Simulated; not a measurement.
SnS (Pnma, No. 62) was calculated with r²SCAN (PAW).

Input file:

Input:
```yaml
crystal:
  lattice:
    - [4.0063848427, 0.0, 0.0]
    - [0.0, 4.6155634119, 0.0]
    - [0.0, 0.0, 11.4850068364]
  atoms:
    - { symbol: Sn, position: [0.25, 0.3638570148, 0.6207322745] }
    - { symbol: Sn, position: [0.25, 0.1361429852, 0.1207322745] }
    - { symbol: Sn, position: [0.75, 0.6361429852, 0.3792677255] }
    - { symbol: Sn, position: [0.75, 0.8638570148, 0.8792677255] }
    - { symbol: S, position: [0.25, 0.0126170668, 0.3480964598] }
    - { symbol: S, position: [0.25, 0.4873829332, 0.8480964598] }
    - { symbol: S, position: [0.75, 0.9873829332, 0.6519035402] }
    - { symbol: S, position: [0.75, 0.5126170668, 0.1519035402] }
basis:
  ecutwfc: 560
  ecutrho_ratio: 4
  xc_grid: 3
kpoints:
  mp_grid: { grid: [8, 8, 4] }
hamiltonian:
  xc: r2scan
  dispersion: none
  pseudopotentials: { kind: paw }
scf:
  occupations: { method: fermi_dirac, width: 0.01 }
output:
  forces: true
  stress: true
  eigenvalues: true
relax:
  f_tol: 0.004
  escape_saddle: false
  max_steps: 80
  cell: { stress_tol: 0.02, fix: [volume] }
```

Output (set-up and result lines):

```
Relaxation: its limit of steps is 80 (relax.max_steps)
Crystal: 8 atoms, lattice volume = 212.378 Å³
Basis set: ecut = 560 eV, 6375 PW (Γ), exchange–correlation on 96×108×270 points (27 copies of the dense FFT grid, shifted against one another)
Bands: 48, of which v1, the nominal top of the filled ones, is band 40 counted from 1 (39 counted from 0)
Symmetry: 8 space group operations
Space group: Pnma (ITA 62), of the structure as read, at distance tolerance 6.0e-5 Å
k-points: 75 of 256
Functional: x = r2scan, c = r2scan; τ floored in thin density (d = 2e-4 eV/Å³)
SCF iter   1: F=—  HF=-27781.640657 eV  |F-HF|=—  |Δ(HF+E_count)|=         —  Δρ=5.76e-3  dr2=6.89e-2  dr2_τ=1.70e-2
SCF iter   2: F=—  HF=-27781.676651 eV  |F-HF|=—  |Δ(HF+E_count)|=   3.60e-2  Δρ=2.67e-3  dr2=1.24e-2  dr2_τ=5.92e-4
  ...
SCF 1 converged in 7 iterations: F = -27781.678130 eV  dr2 = 6.40e-9
Crystal: 8 atoms, lattice volume = 212.378 Å³
Basis set: ecut = 560 eV, 6395 PW (Γ), exchange–correlation on 96×108×270 points (27 copies of the dense FFT grid, shifted against one another)
Initial density: handed on by an earlier stage of this run
  ...
Crystal: 8 atoms, lattice volume = 212.378 Å³
Basis set: ecut = 560 eV, 6379 PW (Γ), exchange–correlation on 96×108×270 points (27 copies of the dense FFT grid, shifted against one another)
SCF 5 converged in 7 iterations: F = -27781.711825 eV  dr2 = 6.06e-9
Crystal: 8 atoms, lattice volume = 212.378 Å³
SCF 6 converged in 7 iterations: F = -27781.711923 eV  dr2 = 3.62e-10
Crystal: 8 atoms, lattice volume = 212.378 Å³
SCF iter   5: F=—  HF=-27781.711929 eV  |F-HF|=—  |Δ(HF+E_count)|=  1.06e-10  Δρ=1.02e-7  dr2=3.22e-11  dr2_τ=2.26e-12
SCF iter   6: F=-27781.711929 eV  HF=-27781.711929 eV  |F-HF|=1.09e-11  |Δ(HF+E_count)|=  1.82e-11  Δρ=4.87e-8  dr2=4.62e-12  dr2_τ=4.29e-13
SCF 7 converged in 6 iterations: F = -27781.711929 eV  dr2 = 4.62e-12
SCF converged after 6 iterations
Free energy (F): -27781.711929 eV
Internal energy: -27781.711929 eV  (E = F + TS)
E sigma→0 (E₀):  -27781.711929 eV
Fermi energy:    7.449409 eV
--- Forces (eV/Å), atoms counted from 1 ---
  atom   1  Sn    -0.00000000     0.00226410     0.00124579
  atom   2  Sn    -0.00000000    -0.00226410     0.00124579
  atom   3  Sn    -0.00000000    -0.00226410    -0.00124579
  atom   4  Sn    -0.00000000     0.00226410    -0.00124579
  atom   5  S      0.00000000     0.00162656    -0.00199714
  atom   6  S      0.00000000    -0.00162656    -0.00199714
  atom   7  S      0.00000000    -0.00162656     0.00199714
  atom   8  S      0.00000000     0.00162656     0.00199714
--- Stress (GPa, compression-positive) ---
       -0.732099       0.000000       0.000000
        0.000000      -0.715430       0.000000
        0.000000       0.000000      -0.737106
  P = ⅓ Tr σ = -0.7282 GPa (-7.282 kbar)
```

The cell is one volume of an energy–volume scan, off the minimum.

The PAW data were made under PBE.

Note: the relaxation could not lower the start's symmetry, so the cell can be a saddle point above a distorted one. Note: the volume lies 9 % above that of the published cell.
